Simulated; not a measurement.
Reactions of `[C-]#[N+]CC`.

Gas-phase electronic energies from the program, PBE0-D4/def2-TZVP geometries. CCSD(T)/CBS is the MP2 limit (def2-TZVPP, def2-QZVPP) plus CCSD(T) − MP2 in def2-TZVPP, frozen cores. This one scheme is used for every species, atoms too. Open shells (•) are unrestricted, without spin–orbit coupling. Spin–orbit coupling would lower the free atoms: a little for C. Each species was taken in one conformer, which may not be the lowest.

Problem. Order these by ΔE at CCSD(T)/CBS, lowest first. (Best estimate.)
A. `[C-]#[N+]CC` → `C=C=NC`
B. `[C-]#[N+]CC` → `C#CNC`
C. `[C-]#[N+]CC` → `CN1C=C1`
D. `[C-]#[N+]CC` → 3 C• + 5 H• + N•
E. `[C-]#[N+]CC` → `C=CC=N`
F. `[C-]#[N+]CC` → `CC=C=N`
G. `[C-]#[N+]CC` → `[C-]#[N+]C` + `[CH2]` (triplet)
H. `[C-]#[N+]CC` → `CC1C=N1`

Solution. E (+0.05 eV), F (+0.23 eV), A (+0.46 eV), H (+0.96 eV), B (+1.13 eV), C (+2.72 eV), G (+4.59 eV), D (+38.42 eV).

Largest T1 diagnostic: 0.014, for `[C-]#[N+]C`.

Wall times of runs on species here: PBE0-D4/def2-TZVP vibrational analysis (9 runs), 1.9 s to 1.7 min each. They ran on 2 to 4 threads of various AMD EPYC, Arm Neoverse and Intel Xeon processors (where recorded). Some shared hosts; development build.
